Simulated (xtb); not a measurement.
C2H7N, charge -2, singlet, at the geometry of the source list (ethylamine's geometry with two electrons added, not relaxed). In the gas phase this dianion isn't bound against losing electrons. The method's minimal basis holds them on the molecule, so the results describe the model, not a stable species.

xtb was given this input:
```
$ xtb mol.xyz --gfn 0 --chrg -2 --uhf 0 --json

# file mol.xyz
10

C      1.04930000     0.47290000    -0.01710000
C     -0.08340000    -0.53590000    -0.15270000
N     -1.36590000     0.14560000    -0.05470000
H      2.01030000    -0.01720000    -0.14770000
H      0.93970000     1.24960000    -0.76830000
H      1.02580000     0.93820000     0.96610000
H      0.04450000    -1.33070000     0.60370000
H     -0.04180000    -1.00560000    -1.13970000
H     -2.12890000    -0.51750000    -0.13890000
H     -1.44980000     0.60060000     0.84920000
```

**Question.** What does this run give for the total energy, partial charges in atom order?

**Answer.** 
```
Property                                                                                                                  Value
-----------------------------  ------------------------------------------------------------------------------------------------
total energy                                                                                                        -13.2842 Eh
partial charges in atom order  C1 -0.32, C2 0.43, N3 -1.45, H4 -0.21, H5 -0.12, H6 -0.14, H7 -0.27, H8 -0.24, H9 0.14, H10 0.19
```
